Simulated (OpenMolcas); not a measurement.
**A workflow on quartet CH3**

We compute the energy (UHF/STO-3G), then a single-point energy (CASSCF(3,3)/STO-3G), then a single-point energy (CASPT2(3,3)/STO-3G), then the energy (SC-NEVPT2(3,3)/STO-3G), then a single-point energy (MRCI(3,3)/STO-3G) of quartet CH3. 

Program for the calculation: OpenMolcas 26.06.

## (1) The molecule

CH3 has 4 atoms, charge 0, and is taken as a quartet. SMILES of the parent species: `[CH3]`. The coordinates come from a PBE0-D4/def2-TZVP relaxation. That shape belongs to the parent species and isn't relaxed for this state.

Bond lengths: C1–H2 1.080 Å, C1–H3 1.080 Å, C1–H4 1.080 Å. Angles: H2–C1–H3 120.0°, H2–C1–H4 120.0°, H3–C1–H4 120.0°.

## (2) A single-point energy at UHF/STO-3G (run 1)

The input, coord.xyz:

```xyz
4

C      0.000000     0.000000     0.000000
H      0.091200     0.901900     0.587200
H     -0.883200    -0.167600    -0.598700
H      0.792000    -0.734300     0.011400
```

The input, step1.inp:

```
>>> EXPORT MOLCAS_PRINT=2

&gateway
 baslib
 $CurrDir
 coord
 coord.xyz
 basis
 STO-3G
 group
 NoSym

&seward

&scf
 uhf
 spin
 4
 scramble
 0.25
 prorbitals
 1 1
```

The basis set STO-3G is read from a file made from the Basis Set Exchange's data (not shown).

Started as:

```console
$ export MOLCAS_MEM=1860
$ pymolcas step1.inp > step1.log
```

Log:

```text
--- Start Module: gateway ---
[...]
--- Stop Module: gateway /rc=_RC_ALL_IS_WELL_ ---
--- Start Module: seward ---
[...]
      Basis functions            8
--- Stop Module: seward /rc=_RC_ALL_IS_WELL_ ---
--- Start Module: scf ---
[...]
       Convergence after  18 Iterations
[...]
::    Total SCF energy                                -38.4599514819
[...]
      Total spin, S                                     1.5020627039
[...]
      Total electronic charge=    9.000000
      Total            charge=   -0.000000
[...]
      Dipole Moment (debye):
      Origin of the operator (angstrom)=    0.0000    0.0000   -0.0000
                   X= -3.6431E-02               Y= -3.5863E-01               Z= -2.3359E-01           Total=  4.2955E-01
      Quadrupole Moment (debye*angstrom):
[...]
--- Stop Module: scf /rc=_RC_ALL_IS_WELL_ ---
[...]
```

Run time: 2.4 s. Hardware: 1 thread of Intel Xeon Platinum 8488C (Sapphire Rapids), shared host; peak memory 0.37 GiB.

## (3) A single-point energy at CASSCF(3,3)/STO-3G (run 2)

coord.xyz is that of step 2.

The input, step2.input:

```
&GATEWAY
  BasLib=$CurrDir
  Coord=coord.xyz
  Basis=STO-3G
  Group=NoSym

&SEWARD

&RASSCF
  FileOrb=$CurrDir/step1.UnaOrb
  Spin=4
  Nactel=3 0 0
  Inactive=3
  Ras2=3
  OrbListing=Nothing
```

The basis set STO-3G is read from a file made from the Basis Set Exchange's data (not shown).

Started as:

```console
$ export MOLCAS_MEM=1860
$ pymolcas step2.input > step2.log
```

Log:

```text
--- Start Module: gateway ---
[...]
--- Stop Module: gateway /rc=_RC_ALL_IS_WELL_ ---
--- Start Module: seward ---
[...]
      Basis functions            8
--- Stop Module: seward /rc=_RC_ALL_IS_WELL_ ---
--- Start Module: rasscf ---
[...]
      Number of active orbitals                  3
[...]
      Spin quantum number                      1.5
[...]
      Active orbitals                            3
[...]
      Number of CSFs                             1
[...]
      Number of root(s) required                 1
[...]
      Convergence after  8 iterations
[...]
      printout of CI-coefficients larger than  0.05 for root  1
      energy=     -38.457624
      conf/sym  111     Coeff  Weight
             1  uuu   1.00000 1.00000
      Natural orbitals and occupation numbers for root  1
      sym 1:   1.000000   1.000000   1.000000
      ************************************************************************************************************************
      *                                                    Final results                                                     *
[...]
::    RASSCF root number  1 Total energy:    -38.45762380
[...]
      Total electronic charge=    9.000000
      Total            charge=   -0.000000
[...]
      Dipole Moment (debye):
      Origin of the operator (angstrom)=    0.0000    0.0000   -0.0000
                   X= -3.3843E-02               Y= -3.3313E-01               Z= -2.1698E-01           Total=  3.9900E-01
      Quadrupole Moment (debye*angstrom):
[...]
--- Stop Module: rasscf /rc=_RC_ALL_IS_WELL_ ---
[...]
```

Run time: 2 s. Hardware: 1 thread of Intel Xeon Platinum 8488C (Sapphire Rapids), shared host; peak memory 0.37 GiB.

## (4) The energy at CASPT2(3,3)/STO-3G (run 3)

coord.xyz is that of step 3.

The input, step3.input:

```
* CH3 CASPT2
&GATEWAY
BasLib
$CurrDir
Coord
coord.xyz
Basis
STO-3G
Group
NoSym
&SEWARD
&RASSCF
FileOrb
$CurrDir/step2.RasOrb
Spin
4
Nactel
3 0 0
Inactive
3
Ras2
3
OrbListing
Nothing
&CASPT2
Imaginary
0.1
Frozen
1
```

The basis set STO-3G is read from a file made from the Basis Set Exchange's data (not shown).

Started as:

```console
$ export MOLCAS_MEM=1860
$ pymolcas step3.input > step3.log
```

Log:

```text
--- Start Module: gateway ---
[...]
--- Stop Module: gateway /rc=_RC_ALL_IS_WELL_ ---
[...]
      Basis functions            8
[...]
--- Start Module: rasscf ---
[...]
      Number of active orbitals                  3
[...]
      Spin quantum number                      1.5
[...]
      Active orbitals                            3
[...]
      Number of CSFs                             1
[...]
      Number of root(s) required                 1
[...]
      Convergence after  4 iterations
[...]
      printout of CI-coefficients larger than  0.05 for root  1
      energy=     -38.457624
      conf/sym  111     Coeff  Weight
             1  uuu   1.00000 1.00000
      Natural orbitals and occupation numbers for root  1
      sym 1:   1.000000   1.000000   1.000000
      ************************************************************************************************************************
      *                                                    Final results                                                     *
[...]
::    RASSCF root number  1 Total energy:    -38.45762380
[...]
      Total electronic charge=    9.000000
      Total            charge=   -0.000000
[...]
      Dipole Moment (debye):
      Origin of the operator (angstrom)=    0.0000    0.0000   -0.0000
                   X= -3.3843E-02               Y= -3.3314E-01               Z= -2.1699E-01           Total=  3.9901E-01
      Quadrupole Moment (debye*angstrom):
[...]
--- Stop Module: rasscf /rc=_RC_ALL_IS_WELL_ ---
--- Start Module: caspt2 ---
[...]
 ###    WARNING: User changed nr of frozen orbitals.                         ###
 ###############################################################################
[...]
      E2 (Variational):          -0.0262823146
      Total energy:             -38.4839061123
[...]
      Reference weight:           0.98876
[...]
::    CASPT2 Root  1     Total energy:    -38.48390611
[...]
--- Stop Module: caspt2 /rc=_RC_ALL_IS_WELL_ ---
[...]
```

Run time: 1.8 s. Hardware: 1 thread of Intel Xeon Platinum 8488C (Sapphire Rapids), shared host; peak memory 0.37 GiB.

## (5) A single-point energy at SC-NEVPT2(3,3)/STO-3G (run 4)

coord.xyz is that of step 4.

The input, step4.input:

```
* CH3 NEVPT2

&GATEWAY
 BasLib
 $CurrDir
 Coord
 coord.xyz
 Basis
 STO-3G
 Group
 NoSym

&SEWARD

&RASSCF
 FileOrb
 $CurrDir/step2.RasOrb
 Spin
 4
 Nactel
 3 0 0
 Inactive
 3
 Ras2
 3
 OrbListing
 Nothing

&CASPT2
 SC-NEVPT2
 Frozen
 1
```

The basis set STO-3G is read from a file made from the Basis Set Exchange's data (not shown).

Started as:

```console
$ export MOLCAS_MEM=1860
$ pymolcas step4.input > step4.log
```

Log:

```text
--- Start Module: gateway ---

                                              &GATEWAY

                       available to each process: 1.9 GB of memory, 1 thread

 Basis Set     1 Label: C.STO-3G
 Basis set is read from library:.
 basistype.tbl is not found

 Basis Set     2 Label: H.STO-3G
 Basis set is read from library:.
 basistype.tbl is not found

++    Symmetry information:
      ---------------------

                    Character Table for C1

                             E
                    a        1  x, y, xy, Rz, z, xz, Ry, yz, Rx, I
--

++    Basis set information:
      ----------------------

      Basis set label: C.STO-3G.........

[... 183 lines left out ...]
                                         RASSCF iterations: Energy and convergence statistics
[... 19 lines left out ...]
      printout of CI-coefficients larger than  0.05 for root  1
[... 4 lines left out ...]
      Natural orbitals and occupation numbers for root  1
[... 10 lines left out ...]
      RASSCF energy for state  1                    -38.45762380
[... 13 lines left out ...]
      Von Neumann Entropy (Root   1) =  1.50000
[... 57 lines left out ...]
      Spin density orbitals for root   1 are written to the SPDORB.1 file
[... 74 lines left out ...]
 Compute H0 matrices for state    1
[... 4 lines left out ...]
********************************************************************************
  NEVPT2 EQUATION SOLUTION
--------------------------------------------------------------------------------
 ###############################################################################
 ###    Location: AixRd                                                      ###
 ###    File: LUCIEX                                                         ###
 ###    Premature abort while reading buffer from disk                       ###
 ###    End of file reached                                                  ###
 ###############################################################################

--- Stop Module: caspt2 /rc=-6 ---

.########################.
.# Non-zero return code #.
.########################.

    Timing: Wall=1.52 User=1.15 System=0.29
```

Wall time 1.7 s (1 thread of Intel Xeon Platinum 8488C (Sapphire Rapids), shared host); peak memory 0.37 GiB.

The program stopped with an error.

## (6) The energy at MRCI(3,3)/STO-3G (run 5)

coord.xyz is that of step 5.

The input, step5.inp:

```
>>> EXPORT MOLCAS_PRINT=2

&gateway
 baslib
 $CurrDir
 coord
 coord.xyz
 basis
 STO-3G
 group
 NoSym

&seward

&rasscf
 fileorb
 $CurrDir/step2.RasOrb
 spin
 4
 nactel
 3 0 0
 inactive
 3
 ras2
 3
 orblisting
 Nothing

&motra
 lumorb
 frozen
 1

&guga
 electrons
 7
 spin
 4
 inactive
 2
 active
 3
 ciall
 1

&mrci
 sdci
```

The basis set STO-3G is read from a file made from the Basis Set Exchange's data (not shown).

Started as:

```console
$ export MOLCAS_MEM=1860
$ pymolcas step5.inp > step5.log
```

Log:

```text
--- Start Module: gateway ---
[...]
--- Stop Module: gateway /rc=_RC_ALL_IS_WELL_ ---
[...]
      Basis functions            8
[...]
      Number of active orbitals                  3
[...]
      Spin quantum number                      1.5
[...]
      Active orbitals                            3
[...]
      Number of CSFs                             1
[...]
      Number of root(s) required                 1
[...]
      Convergence after  4 iterations
[...]
      printout of CI-coefficients larger than  0.05 for root  1
      energy=     -38.457624
      conf/sym  111     Coeff  Weight
             1  uuu   1.00000 1.00000
      Natural orbitals and occupation numbers for root  1
      sym 1:   1.000000   1.000000   1.000000
      ************************************************************************************************************************
      *                                                    Final results                                                     *
[...]
::    RASSCF root number  1 Total energy:    -38.45762380
[...]
      Dipole Moment (debye):
      Origin of the operator (angstrom)=    0.0000    0.0000   -0.0000
                   X= -3.3843E-02               Y= -3.3314E-01               Z= -2.1699E-01           Total=  3.9901E-01
      Quadrupole Moment (debye*angstrom):
[...]
      *** WARNING: Default frozen orbitals is overwritten by user input.
      *** Default values:   1
[...]
--- Start Module: guga ---
[...]
--- Stop Module: guga /rc=_RC_ALL_IS_WELL_ ---
--- Start Module: mrci ---
[...]
       (But an ACPF correction will be computed)
       USE THE DEFAULT ACPF G-VALUE GFAC=  0.28571428571428570
[...]
                      CI ENERGY:   -38.50130680
[...]
                ACPF CORRECTION:    -0.00309711
[...]
      Total electronic charge=    9.000000
      Total            charge=   -0.000000
[...]
     ACPF CORRECTION:     -0.00309711
[...]
  CI State   1     Total energy:    -38.50130680     QDav:     -0.00446251     QACPF:     -0.00309711
[...]
--- Stop Module: mrci /rc=_RC_ALL_IS_WELL_ ---
[...]
```

It took 1.8 s on 1 thread of Intel Xeon Platinum 8488C (Sapphire Rapids), shared host; peak memory 0.37 GiB.

## (7) Summary of results

```
                                                 quantity                value
                          run 1, UHF/STO-3G: total energy         -38.45995 Eh
                         run 1, UHF/STO-3G: dipole moment               0.43 D
                                  run 1, UHF/STO-3G: ⟨S²⟩                3.758
                  run 2, CASSCF(3,3)/STO-3G: total energy         -38.45762 Eh
run 2, CASSCF(3,3)/STO-3G: dipole moment (CASSCF density)               0.40 D
                  run 3, CASPT2(3,3)/STO-3G: total energy         -38.48391 Eh
run 3, CASPT2(3,3)/STO-3G: dipole moment (CASSCF density)               0.40 D
                    run 5, MRCI(3,3)/STO-3G: total energy         -38.50131 Eh
  run 5, MRCI(3,3)/STO-3G: dipole moment (CASSCF density)               0.40 D
                             run 4, SC-NEVPT2(3,3)/STO-3G  no result (crashed)
```

What this shows: Mulliken charges (run 2, CASSCF(3,3)/STO-3G) run from -0.08 on C1 to +0.04 on H3. Mulliken charges (run 3, CASPT2(3,3)/STO-3G) of the CASSCF density run from -0.08 on C1 to +0.04 on H3. Mulliken charges (run 5, MRCI(3,3)/STO-3G) of the CASSCF density run from -0.08 on C1 to +0.04 on H3; they depend strongly on the basis. 1 of the 5 runs did not end normally.
